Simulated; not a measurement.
Nudged elastic band run: H$_{7}$NSi

The input (input.yaml):

```yaml
crystal:
  periodic: [false, false, false]
  atoms:
    - { symbol: Si, position_ang: [-0.29816, 0.546843, 0.006972] }
    - { symbol: "N", position_ang: [0.046977, -0.042591, 1.603886] }
    - { symbol: H, position_ang: [-0.713931, -0.400917, 2.17132] }
    - { symbol: H, position_ang: [0.70632, 0.464353, 2.185058] }
    - { symbol: H, position_ang: [1.003224, 0.78327, -0.685968] }
    - { symbol: H, position_ang: [-1.082399, 1.825941, -0.069599] }
    - { symbol: H, position_ang: [-1.090312, -0.498914, -0.70623] }
    - { symbol: H, position_ang: [1.725878, -2.917091, 1.899882] }
    - { symbol: H, position_ang: [1.351604, -2.263092, 1.774179] }
basis:
  gaussian: { orbitals: def2-SVP }
hamiltonian:
  xc: pbe0
neb:
  order_check: false
  images: 5
  f_tol: 0.2
  max_iterations: 60
  final_atoms:
    - { symbol: Si, position_ang: [0.38448393, 0.03656315, -0.45329459] }
    - { symbol: "N", position_ang: [-0.03624502, -0.61899798, 2.38762062] }
    - { symbol: H, position_ang: [-0.99838463, -0.88631435, 2.59293864] }
    - { symbol: H, position_ang: [0.1807451, 0.16148955, 3.00653414] }
    - { symbol: H, position_ang: [0.59491413, 0.37403532, -1.90469052] }
    - { symbol: H, position_ang: [0.44690132, 1.32700486, 0.29103611] }
    - { symbol: H, position_ang: [-0.95751287, -0.6068568, -0.3622013] }
    - { symbol: H, position_ang: [1.48698854, -0.89241952, -0.07281452] }
    - { symbol: H, position_ang: [0.5473105, -1.39670222, 2.69437142] }
  initial_path:
    images:
      - { positions_ang: [[-0.29816, 0.546843, 0.006972], [0.046977, -0.042591, 1.603886], [-0.713931, -0.400917, 2.17132], [0.70632, 0.464353, 2.185058], [1.003224, 0.78327, -0.685968], [-1.082399, 1.825941, -0.069599], [-1.090312, -0.498914, -0.70623], [1.725878, -2.917091, 1.899882], [1.351604, -2.263092, 1.774179]] }
      - { positions_ang: [[-0.21093895, 0.39243176, 0.0174221], [0.04633638, -0.0699275, 1.80151412], [-0.74560527, -0.41942207, 2.35750142], [0.78384684, 0.34474369, 2.36271652], [1.10915054, 0.57133088, -0.62251578], [-0.97245806, 1.6531213, -0.14818811], [-0.97065318, -0.68732192, -0.64913391], [1.4554886, -2.39356948, 1.40738757], [1.1540341, -1.89358466, 1.65279607]] }
      - { positions_ang: [[-0.12371791, 0.23802051, 0.0278722], [0.04569575, -0.097264, 1.99914224], [-0.77727955, -0.43792713, 2.54368285], [0.86137369, 0.22513437, 2.54037503], [1.21507708, 0.35939176, -0.55906356], [-0.86251712, 1.4803016, -0.22677722], [-0.85099436, -0.87572984, -0.59203783], [1.1850992, -1.87004797, 0.91489315], [0.95646421, -1.52407731, 1.53141315]] }
      - { positions_ang: [[-0.03649686, 0.08360927, 0.03832231], [0.04505513, -0.1246005, 2.19677035], [-0.80895382, -0.4564322, 2.72986427], [0.93890053, 0.10552506, 2.71803355], [1.32100362, 0.14745265, -0.49561134], [-0.75257618, 1.3074819, -0.30536634], [-0.73133553, -1.06413776, -0.53494174], [0.9147098, -1.34652645, 0.42239872], [0.75889431, -1.15456997, 1.41003022]] }
      - { positions_ang: [[0.10383007, 0.06792723, -0.12554999], [0.01795508, -0.28939966, 2.26038711], [-0.87209743, -0.59972625, 2.6842224], [0.68618205, 0.12417989, 2.81420041], [1.07897379, 0.22298021, -0.9653044], [-0.35275034, 1.31398955, -0.10656552], [-0.80672798, -0.91171077, -0.47736159], [1.10546938, -1.19515747, 0.25732764], [0.68836638, -1.23528072, 1.83814395]] }
      - { positions_ang: [[0.244157, 0.05224519, -0.28942229], [-0.00914497, -0.45419882, 2.32400387], [-0.93524103, -0.7430203, 2.63858052], [0.43346357, 0.14283472, 2.91036728], [0.83694396, 0.29850776, -1.43499746], [0.04707549, 1.32049721, 0.09223529], [-0.88212042, -0.75928379, -0.41978145], [1.29622896, -1.0437885, 0.09225656], [0.61783844, -1.31599147, 2.26625769]] }
      - { positions_ang: [[0.38448393, 0.03656315, -0.45329459], [-0.03624502, -0.61899798, 2.38762062], [-0.99838463, -0.88631435, 2.59293864], [0.1807451, 0.16148955, 3.00653414], [0.59491413, 0.37403532, -1.90469052], [0.44690132, 1.32700486, 0.29103611], [-0.95751287, -0.6068568, -0.3622013], [1.48698854, -0.89241952, -0.07281452], [0.5473105, -1.39670222, 2.69437142]] }
```

Run as:

```bash
$ dft run input.yaml --threads 1 --pin off --max-ram 2048MiB --backend cpu --events-out ev --progress --plain --runs-dir out
```

Output, in part (warnings, iteration lines, the closing report on the highest movable image, with atoms numbered from 0):

```
NEB end point (image 0): max|allowed force component| = 5.555e-3 eV/Å (the criterion of neb.relax_end_points is 4.000e-2)
NEB end point (image 6): max|allowed force component| = 2.455e-2 eV/Å (the criterion of neb.relax_end_points is 4.000e-2)
NEB iter   1: max|band force component| = 5.689e0 eV/Å  barrier→ = 3.4992 eV  barrier← = 3.5142 eV  Δτ_max = 0.2000 Å  (147 SCF iters)
NEB iter   2: max|band force component| = 2.248e0 eV/Å  barrier→ = 2.0026 eV  barrier← = 2.0176 eV  Δτ_max = 0.2000 Å  (123 SCF iters)
NEB iter   3: max|band force component| = 4.086e0 eV/Å  barrier→ = 1.6700 eV  barrier← = 1.6850 eV  Δτ_max = 0.1000 Å  (115 SCF iters)
NEB iter   4: max|band force component| = 8.589e-1 eV/Å  barrier→ = 1.5342 eV  barrier← = 1.5492 eV  Δτ_max = 0.1124 Å  (110 SCF iters)
NEB iter   5: max|band force component| = 7.159e-1 eV/Å  barrier→ = 1.3528 eV  barrier← = 1.3678 eV  Δτ_max = 0.2000 Å  (111 SCF iters)
NEB iter   6: max|band force component| = 8.950e-1 eV/Å  barrier→ = 1.1745 eV  barrier← = 1.1895 eV  Δτ_max = 0.1014 Å  (118 SCF iters)
NEB iter   7: max|band force component| = 1.117e0 eV/Å  barrier→ = 1.1411 eV  barrier← = 1.1562 eV  CI = image 3  Δτ_max = 0.1994 Å  (103 SCF iters)
NEB iter   8: max|band force component| = 1.176e0 eV/Å  barrier→ = 1.2710 eV  barrier← = 1.2860 eV  CI = image 3  Δτ_max = 0.2000 Å  (114 SCF iters)
NEB iter   9: max|band force component| = 1.133e0 eV/Å  barrier→ = 1.7177 eV  barrier← = 1.7327 eV  CI = image 3  Δτ_max = 0.1978 Å  (109 SCF iters)
NEB iter  10: max|band force component| = 1.510e0 eV/Å  barrier→ = 1.9398 eV  barrier← = 1.9548 eV  CI = image 3  Δτ_max = 0.1430 Å  (114 SCF iters)
NEB iter  11: max|band force component| = 7.438e-1 eV/Å  barrier→ = 1.8704 eV  barrier← = 1.8854 eV  CI = image 3  Δτ_max = 0.1723 Å  (105 SCF iters)
NEB iter  12: max|band force component| = 8.390e-1 eV/Å  barrier→ = 1.9308 eV  barrier← = 1.9458 eV  CI = image 3  Δτ_max = 0.0871 Å  (105 SCF iters)
NEB iter  13: max|band force component| = 5.659e-1 eV/Å  barrier→ = 1.8664 eV  barrier← = 1.8814 eV  CI = image 3  Δτ_max = 0.1066 Å  (99 SCF iters)
NEB iter  14: max|band force component| = 1.820e-1 eV/Å  barrier→ = 1.8369 eV  barrier← = 1.8519 eV  CI = image 3  Δτ_max = 0.0000 Å  (211 SCF iters)
Total energy: -9470.44423722 eV, -348.0324064200 hartree
Atom 0 at     0.081468    -0.047750     0.111737 Å, force    -0.081915    -0.132373     0.003301 eV/Å
Atom 1 at     0.123936    -0.277857     1.995409 Å, force    -0.024642     0.203273     0.119894 eV/Å
Atom 2 at    -0.774542    -0.321269     2.483568 Å, force     0.003246    -0.012886    -0.029648 eV/Å
Atom 3 at     0.743247     0.361936     2.496758 Å, force    -0.002174     0.011334    -0.012485 eV/Å
Atom 4 at     1.296431     0.382052    -0.637189 Å, force     0.036495     0.012618     0.021814 eV/Å
Atom 5 at    -0.720294     1.246762     0.163972 Å, force    -0.004826     0.027563    -0.003669 eV/Å
Atom 6 at    -0.865242    -0.999237    -0.532223 Å, force    -0.022522     0.036936    -0.046399 eV/Å
Atom 7 at     1.068432    -1.608535     0.536631 Å, force     0.031015     0.035221    -0.032966 eV/Å
Atom 8 at     0.695765    -1.238302     1.560835 Å, force     0.065323    -0.181686    -0.019844 eV/Å
Dipole moment:    -0.133098     0.212979     0.649943 e Å
```

It converged. The threshold of 0.2 eV/Å is loose, so the images may lie well off the minimum-energy path. Neighbouring images differ by up to 1.6 eV, so the band resolves the path poorly. The order of the point at the top wasn't checked. The orbitals stay closed-shell, which can raise the energy where a bond breaks towards radicals; this wasn't checked here.

Final band (atoms are numbered from 1 in the order of the input):

| image | path coordinate (Å) | energy (kJ/mol) | Si1–N2 (Å) | H8–H9 (Å) | Si1–H8 (Å) |
| --- | --- | --- | --- | --- | --- |
| 0 | 0.00 | 0.0 | 1.74 | 0.76 | 4.44 |
| 1 | 1.11 | 1.0 | 1.74 | 0.76 | 3.80 |
| 2 | 2.21 | 19.5 | 1.74 | 0.77 | 2.78 |
| 3 | 3.32 | 177.2 | 1.90 | 1.15 | 1.89 |
| 4 | 4.38 | 77.1 | 2.27 | 1.87 | 1.54 |
| 5 | 5.45 | 5.6 | 2.69 | 2.50 | 1.49 |
| 6 | 6.51 | -1.4 | 2.95 | 2.97 | 1.49 |

Time of the run: 88 s on 1 thread of AMD EPYC 7R43 64-Core Processor (Zen 3), with other jobs on the host, peak memory 0.13 GiB.
